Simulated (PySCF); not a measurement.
Molecule: `N#CC=C=O`, C$_{3}$HNO.

Geometry:
```csv
atom,x (Å),y (Å),z (Å)
N1,2.206,-0.767,-0.072
C2,1.164,-0.265,0.020
C3,-0.101,0.360,0.137
C4,-1.230,-0.301,-0.104
O5,-2.218,-0.856,-0.308
H6,-0.187,1.410,0.432
```

Geometry PBE0-D3(BJ)/def2-SVP throughout; GIAO in PySCF 2.14, gas phase, one conformer, non-relativistic; equivalent atoms averaged; functional PBE0.

For orientation, cc-pVDZ gives these absolute shieldings σ: N1 -36.9, C4 10.5, C2 95.7, C3 187.9, O5 -27.1, H6 28.19 ppm.

A run gave: N1 -41.3, C4 8.8, C2 93.2, C3 189.1, O5 -26.3, H6 28.34 ppm (absolute shieldings σ).

Which basis set was used in that run?
A. aug-cc-pVDZ
B. IGLO-III
C. 6-31G
D. def2-SVP

Answers

D. H6 tells them apart best: def2-SVP gives 28.34, 6-31G gives 29.14, IGLO-III gives 27.85, aug-cc-pVDZ gives 27.84 ppm.

Cost: 5 timed runs behind this (inputs of 6 atoms) took 2.7 to 10 s of wall time each (median 3.8 s), on one thread of Arm Neoverse V1 (where recorded). Some hosts were shared with other jobs.
